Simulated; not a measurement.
# How far each method lies from UCCSDT(Q) for SiN⁺, triplet

Geometry: that of the SiN, quartet, kept fixed.

```yaml
atoms:
  - { symbol: Si, position_ang: [0.0000, 0.0000, 0.0000] }
  - { symbol: N, position_ang: [0.0000, 0.0000, 1.8891] }
```

Basis cc-pVTZ. Only valence electrons are correlated (noble-gas cores frozen), which leaves 8 electrons in 58 orbitals. R marks a restricted (for open shells ROHF) determinant, U an unrestricted one. Active spaces: valence = (8e, 8o) chosen from the atoms' valence shells.

Full CI isn't at hand for all of this; UCCSDT(Q) serves as the reference, and is uncertain by about the last step of the cluster series. The frozen core follows each run's orbitals, which can shift R against U totals by a few meV.

For open shells CISD is restricted-active-space CI with the open shells as a complete middle space.

The UHF ⟨S²⟩ is 2.022. The T1 diagnostic (RCCSD) is 0.0287. The largest doubles amplitude (RCCSD) is 0.061 and the T1 diagnostic (UCCSD) is 0.0276.

| level | E − E(UCCSDT(Q)) (mEh) | share of correlation (%) | wall time |
| --- | --- | --- | --- |
| RHF | 237.29 | 0.00 | – |
| UHF | 231.05 | 2.63 | – |
| RMP2 | 42.03 | 82.29 | – |
| UMP2 | 42.85 | 81.94 | – |
| CISD | 24.24 | 89.78 | 3 s |
| RCCSD | 10.97 | 95.38 | – |
| UCCSD | 10.73 | 95.48 | – |
| RCCSD(T) | 2.07 | 99.13 | 4 s |
| UCCSD(T) | 2.02 | 99.15 | 8 s |
| BCCD(T) | 2.10 | 99.11 | 4.1 s |
| RCCSDT | 0.65 | 99.73 | – |
| UCCSDT | 0.57 | 99.76 | – |
| RCCSDT(Q) | 0.17 | 99.93 | 45 s |
| CASSCF (valence space) | 169.09 | 28.74 | – |
| NEVPT2 (valence space) | 31.31 | 86.81 | 3.2 s |
| MRCISD (valence space) | 11.24 | 95.26 | – |
| MRCISD+Q (valence space) | 1.69 | 99.29 | 4.4 s |

The correlation energy at UCCSDT(Q), counted from RHF, is -6.457 eV. That run took 49 s on 1 thread of Arm Neoverse V2, shared host.

Times hold each run's SCF and search for its determinant on a shared host, so for small cases they say little of a method's own cost; they ran on 1 thread of Arm Neoverse V2.

Natural occupations of CASSCF (valence space) about the gap: 1.993 1.965 1.903 0.996 0.996 0.052 0.052 0.044; effectively unpaired electrons, Σ n²(2−n)², 2.07.
